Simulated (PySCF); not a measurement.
Species: C3H4FNS.
SMILES with atom numbers: `[N:1]#[C:2][C@H:3]([F:4])[CH2:5][SH:6]` (hydrogens: H7 on C3; H8, H9 on C5; H10 on S6)

Method used: TDDFT CAM-B3LYP/def2-SVPD, vertical, gas phase, core orbitals frozen in the response (PySCF). The structure is a single PBE0-D3(BJ)/def2-SVP conformer in the gas phase; no vibrational or solvent corrections. Torsions of this conformer, `[N:1]#[C:2][C@H:3]([F:4])[CH2:5][SH:6]`: C2–C3–C5–S6 -64°, H–S6–C5–C3 71°.

Computed states:

| state | E (eV) | f |
| --- | --- | --- |
| S1 | 5.73 | 0.0017 |
| S2 | 6.45 | 0.038 |
| S3 | 6.91 | 0.0049 |
| S4 | 7.31 | 0.0022 |
| S5 | 7.37 | 0.011 |
| S6 | 7.84 | 0.0041 |
| S7 | 7.92 | 0.023 |
| S8 | 8.02 | 0.015 |
| S9 | 8.17 | 0.012 |
| S10 | 8.29 | 0.038 |

Broadening: Gaussians 0.25 eV wide at half height, area fixed by f = 4.319×10⁻⁹ ∫ε dν̃. The width is an assumption, not a result. The curve ends short of the highest state used, and states not computed would add to its high-energy end.

Q: What does the envelope look like, and where are its maxima?

A: 
λ (nm), ε (L mol⁻¹ cm⁻¹) and a bar:
```
    161.1        436 ###
    163.1        172 #
    165.2        566 ####
    167.2       1196 #########
    169.2       1290 ##########
    171.2        751 ######
    173.2        283 ##
    175.2        210 ##
    177.3        403 ###
    179.3        525 ####
    181.3        412 ###
    183.3        241 ##
    185.3        354 ###
    187.3       1117 ########
    189.3       2591 ####################
    191.4       3949 ##############################
    193.4       3874 #############################
    195.4       2584 ####################
    197.4       1200 #########
    199.4        396 ###
    201.4         95 #
    203.5         16 
    205.5          5 
    207.5         12 
    209.5         36 
    211.5         81 #
    213.5        137 #
    215.6        179 #
    217.6        177 #
    219.6        137 #
    221.6         85 #
    223.6         42 
    225.6         17 
    227.6          6 
    229.7          2 
    231.7          0
```

Maxima: 217 nm (5.73 eV), ε about 180, made up of S1 (100%); 192 nm (6.45 eV), ε about 4100, made up of S2 (100%); 179 nm (6.91 eV), ε about 520, made up of S3 (100%); 168 nm (7.36 eV), ε about 1400, made up of S4 (15%) and S5 (85%) (ε in L mol⁻¹ cm⁻¹; maxima over ε = 5, shares over 10%). At its high-energy end, 7.69 eV, the curve is still rising (ε about 390, from S6 and S7).

Q: Coming from long wavelengths, where does ε first pass 100 L mol⁻¹ cm⁻¹?

A: At about 221 nm (5.61 eV), 0.12 eV below S1.

Q: What would ε be at 6.45 eV, the highest of these maxima, with half the width (0.125 eV)?

A: About 8220 L mol⁻¹ cm⁻¹ against 4110, a factor of about 2.00; a lone state at its own centre would give exactly 2.

Q: On this curve, what absorbance would a 10⁻⁴ mol/L sample give at 222 nm over a 1 cm path?

A: 222 nm is 5.585 eV, where ε is about 75 L mol⁻¹ cm⁻¹, so A = ε c l ≈ 0.0075 (Beer–Lambert, with the gas-phase spectrum and the assumed width).

The vertical ionisation energy (ΔSCF) is 10.17 eV, 1.87 eV above S10.

Timing: the TDDFT CAM-B3LYP/def2-SVPD run behind this (10 atoms in its input) needed 32 s on one thread (processor not recorded).
